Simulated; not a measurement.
Program: an electronic-structure code.

Input:

```yaml
crystal:
  periodic: [false, false, false]
  atoms:
    - { symbol: B, position_ang: [-0.016069, 0.404259, 0.154271] }
    - { symbol: Cl, position_ang: [-0.032664, 1.230741, 1.688731] }
    - { symbol: H, position_ang: [1.040225, 0.193716, -0.358991] }
    - { symbol: H, position_ang: [-1.063782, 0.107301, -0.333477] }
    - { symbol: P, position_ang: [0.223084, -3.226444, 0.94874] }
    - { symbol: H, position_ang: [-0.5444, -2.820118, -0.177115] }
    - { symbol: H, position_ang: [1.423659, -2.654331, 0.446656] }
    - { symbol: H, position_ang: [-0.114853, -2.071426, 1.707584] }
basis:
  gaussian: { orbitals: "6-31G*" }
hamiltonian:
  xc: pbe0
neb:
  order_check: false
  images: 7
  f_tol: 0.03
  max_iterations: 8
  spring: 0.1
  final_atoms:
    - { symbol: H, position_ang: [-0.08928037, -0.88250427, 2.73383967] }
    - { symbol: H, position_ang: [1.38248031, -2.44284232, 0.35480792] }
    - { symbol: H, position_ang: [-0.77496508, -2.67933394, 0.19653812] }
    - { symbol: P, position_ang: [0.19328948, -1.69447064, 0.48347696] }
    - { symbol: H, position_ang: [-0.8853092, -0.17949076, -1.42569828] }
    - { symbol: H, position_ang: [1.17614787, 0.04511215, -1.28401165] }
    - { symbol: Cl, position_ang: [-0.25200238, -0.50506651, 3.97300229] }
    - { symbol: B, position_ang: [0.16483937, -0.4977057, -0.95555602] }
  initial_path: idpp
```

Run as:

```bash
$ dft run input.yaml --threads 1 --pin off --max-ram 2048MiB --backend cpu --events-out ev --progress --plain --runs-dir out
```

Q: What does the program answer?

A: The program refused the input.

```
Error: 6 input errors — fix all and re-run
  1. invalid value for `neb.final_atoms`: atom 0 is H but atom 0 of crystal.atoms is B — the final endpoint must list the same atoms in the same order
  2. invalid value for `neb.final_atoms`: atom 1 is H but atom 1 of crystal.atoms is Cl — the final endpoint must list the same atoms in the same order
  3. invalid value for `neb.final_atoms`: atom 3 is P but atom 3 of crystal.atoms is H — the final endpoint must list the same atoms in the same order
  4. invalid value for `neb.final_atoms`: atom 4 is H but atom 4 of crystal.atoms is P — the final endpoint must list the same atoms in the same order
  5. invalid value for `neb.final_atoms`: atom 6 is Cl but atom 6 of crystal.atoms is H — the final endpoint must list the same atoms in the same order
  6. invalid value for `neb.final_atoms`: atom 7 is B but atom 7 of crystal.atoms is H — the final endpoint must list the same atoms in the same order
```

Run time: the PBE0/6-31G* path search behind this (8 atoms in its input) lasted 0.02 s of wall time on one thread of Arm Neoverse V2. The host was shared, and the program was a development build.
